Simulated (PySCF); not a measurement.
Constitutional and geometric isomers with formula C3H6O. Isolated molecules, 0 K electronic values unless said otherwise. One relaxed conformer stands for each flexible species; it need not be the lowest. Strings in code marks are SMILES.

The T1 excitation (TDA) from two functionals at the same geometries (B3LYP-D3(BJ)/def2-TZVP), both in PySCF: PBE-D3(BJ)/def2-TZVP and B3LYP-D3(BJ)/def2-TZVP. B3LYP has the VWN-RPA correlation part, as in Gaussian. Excitations are Tamm–Dancoff values on a coarser integration grid. The basis has no diffuse functions, so Rydberg states are missing or too high.

| species | B3LYP-D3(BJ)/def2-TZVP (eV) |
|---|---|
| `CC(C)=O` | 3.88 |
| `O1CCC1` | 6.43 |
| `C/C=C/O` (C–C–O–H torsion 180°) | 4.24 |
| `C/C=C\O` (C–C–O–H torsion 0°) | 4.41 |
| `C=COC` (C–C–O–C torsion 0°) | 4.50 |
| `OC1CC1` (H–O–C–C torsion 37°) | 6.21 |
| `C[C@@H]1CO1` | 7.41 |

### Question
What does PBE-D3(BJ)/def2-TZVP give for each?

### Answer

- `CC(C)=O`: 3.70
- `O1CCC1`: 5.90
- `C/C=C/O` (C–C–O–H torsion 180°): 4.25
- `C/C=C\O` (C–C–O–H torsion 0°): 4.42
- `C=COC` (C–C–O–C torsion 0°): 4.51
- `OC1CC1` (H–O–C–C torsion 37°): 5.80
- `C[C@@H]1CO1`: 6.78
Over these rows, drawn at random from the members with no instability flagged (it was tested for open shells, ions and some series alone), PBE minus B3LYP-D3(BJ): mean -0.25 eV, from -0.63 eV to +0.01 eV.
